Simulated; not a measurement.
A run for the program: FCI/6-31G on NH3 (SMILES N), a point of a bond scan (R = 1.216 Å).

Input:
```yaml
crystal:
  periodic: [false, false, false]
  atoms:
    - {symbol: N, position_ang: [0.00036149, -0.00090697, 0.11164536]}
    - {symbol: H, position_ang: [-0.70275615, -0.88467318, -0.33987308]}
    - {symbol: H, position_ang: [-0.41875982, 1.05404639, -0.32504303]}
    - {symbol: H, position_ang: [1.11826254, -0.16121045, -0.33989209]}
basis:
  gaussian:
    orbitals: 6-31G
magnetization: {spin_polarized: false}
correlation: {method: fci, electrons: outside_noble_gas}
```

Output:

```
WARN dft: RAYON_NUM_THREADS=1 ignored (pool sized by the plan → 1); use --threads N
Functional definition: HF
integrals: 0.00 GiB planned
345 factors; integrals over basis functions are off by at most 2.4e-8 eV
mean field: 0.04 GiB planned
mean field evaluation 1: about -1524.9980 eV, gradient 2.1e1 eV
mean field evaluation 2: about -1524.9962 eV, gradient 2.1e1 eV
mean field evaluation 4: about -1526.0757 eV, gradient 1.2e0 eV
mean field evaluation 8: about -1526.0847 eV, gradient 2.0e-4 eV
mean field -1526.08473882 eV, -56.0825797343 hartree, gradient 2.7e-6 eV, S^2 0.000000; 0 other end points of the search recorded, 0 dependent functions left out
1 core orbitals not correlated
reference -1526.08473882 eV, -56.0825797343 hartree; 4, 4 occupied and 10, 10 virtual orbitals, 345 factors
configuration interaction: 0.19 GiB planned
state -1530.30375995 eV, -56.2376259009 hartree
Total energy: -1530.30375995 eV, -56.2376259009 hartree
```

The run converged.

Cost: about 2.2 core-seconds (a rough figure).
